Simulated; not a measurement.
The gradient vanishes at this geometry of B2H6 (point group D2h).

```xyz
8

B      0.1612     0.3001    -0.8088
B     -0.1612    -0.3001     0.8088
H      1.1427    -0.0722    -1.3839
H     -0.6063     1.0710    -1.3082
H     -0.5092    -0.7539    -0.3812
H      0.5094     0.7538     0.3812
H     -1.1428     0.0723     1.3837
H      0.6062    -1.0709     1.3083
```
Charge 0, spin multiplicity 1.

### Question
A frequency calculation with PBE-D3(BJ)/def2-TZVP, restricted follows. What does it show?

### Answer
Minimum. Harmonic wavenumbers (cm⁻¹): 305, 803, 826, 868, 879, 907 (the lowest ones). The finite-difference Hessian keeps the D3 coordination weights fixed.
